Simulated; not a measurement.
Solid iodine

Calculation: PBEsol (plane waves, PAW).

Numerical settings: plane-wave cutoff 520 eV, 6×6×2 k mesh (along the axes of the cell as run), scalar-relativistic PAW data made under PBE.

Cell: measured lattice: a = 7.2579 Å, b = 4.7828 Å, c = 9.8238 Å, α = β = γ = 90.00°.

| Quantity | Value |
|---|---|
| elastic constant C11 | 10.2 GPa |
| elastic constant C12 | 2.96 GPa |
| elastic constant C13 | -0.86 GPa |
| elastic constant C22 | 8.57 GPa |
| elastic constant C23 | 5.28 GPa |
| elastic constant C33 | 25.0 GPa |
| elastic constant C44 | 16.2 GPa |
| elastic constant C55 | 3.75 GPa |
| elastic constant C66 | 5.73 GPa |
| Voigt–Reuss–Hill bulk modulus | 6.04 GPa |
| polycrystal shear modulus (Hill average) | 6.24 GPa |
| Young modulus | 13.9 GPa |
| Poisson ratio | 0.116 |

Note: the crystal is orthorhombic (Cmce). The cell isn't this level's own: it is under a tension of about 1.7 GPa along b and 2.0 GPa along c. That is comparable to the smaller elastic constants, so C12 and C13, including the negative sign of C13, can't be taken as those of the unstressed crystal, and the averages are shifted too.

Elastic constants are with the ions relaxed.

Spin–orbit coupling is not included.

The computed numbers hold no vibrational or temperature effects.

Computing time: around 11 core-minutes (rough).
